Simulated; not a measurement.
This script for a single point in a Gaussian basis of C5H10Cl, SMILES C[C](C)C(C)Cl with the program's Python interface holds a mistake.

`energy_c5h10cl.py`:
```python
# -*- coding: utf-8 -*-
"""Single point of C5H10Cl."""

import json

import dft as az


def main():
    geometry_ang = [
        ("C", [-0.9033, -1.1441, -1.0207]),
        ("C", [-0.7292, 0.2478, -0.4054]),
        ("C", [-1.296, 0.3113, 1.0188]),
        ("C", [0.7083, 0.7979, -0.5511]),
        ("C", [1.7193, 0.1412, 0.3938]),
        ("Cl", [0.7114, 2.5659, -0.3027]),
        ("H", [-0.347, -1.9075, -0.4375]),
        ("H", [-0.5388, -1.1481, -2.0693]),
        ("H", [-1.9794, -1.4173, -1.0309]),
        ("H", [-0.7928, -0.4274, 1.6778]),
        ("H", [-1.1695, 1.3276, 1.4454]),
        ("H", [-2.3822, 0.0828, 0.9966]),
        ("H", [1.0493, 0.6291, -1.5954]),
        ("H", [2.7376, 0.5266, 0.1747]),
        ("H", [1.731, -0.9592, 0.2527]),
        ("H", [-0.8033, -1.1441, -1.0207]),
    ]
    geometry = az.Crystal.molecule()
    for symbol, xyz in geometry_ang:
        geometry = geometry.atom(symbol, xyz)

    base = (
        geometry.calculation()
        .basis(gaussian="def2-SVP")
        .functional("r2scan")
        .spin("collinear", total=1)
    )
    report = base.session().plan(threads=1).execute().report

    for key in ("converged", "free_energy_ev", "reference_energy_ev", "n_frozen", "n_occupied", "n_virtual"):
        print(f"{key:22s} {report[key]}")
    with open("c5h10cl.json", "w") as handle:
        json.dump({k: report[k] for k in ("free_energy_ev", "reference_energy_ev", "n_occupied", "n_virtual")}, handle, indent=1)


if __name__ == "__main__":
    main()
```

Running `python energy_c5h10cl.py` prints:
```text
converged              True
free_energy_ev         -17307.51079869057
reference_energy_ev    -17307.51079869057
n_frozen               0
n_occupied             [29, 28]
n_virtual              [109, 110]
```

No error stopped it. What is wrong with the input all the same?

The fault: two atoms almost overlap. Mended:

```diff
--- before
+++ after
@@ -25,3 +25,3 @@
         ("H", [1.731, -0.9592, 0.2527]),
-        ("H", [-0.8033, -1.1441, -1.0207]),
+        ("H", [1.4815, 0.3733, 1.453]),
     ]
```

The mended script runs so:

```console
$ python energy_c5h10cl.py
converged              True
free_energy_ev         -17857.693456028446
reference_energy_ev    -17857.693456028446
n_frozen               0
n_occupied             [29, 28]
n_virtual              [109, 110]
```

`c5h10cl.json`, as written:
```json
{
 "free_energy_ev": -17857.693456028446,
 "reference_energy_ev": -17857.693456028446,
 "n_occupied": [
  29,
  28
 ],
 "n_virtual": [
  109,
  110
 ]
}
```

Total energies depend on the basis set; only differences at equal settings carry meaning. The geometry is a force-field or estimated start, not a minimum of this method, and the basis set is short of its limit. Wall time of the script: 20 s on 1 thread of Arm Neoverse V1, on a shared host, peak memory 0.33 GiB.
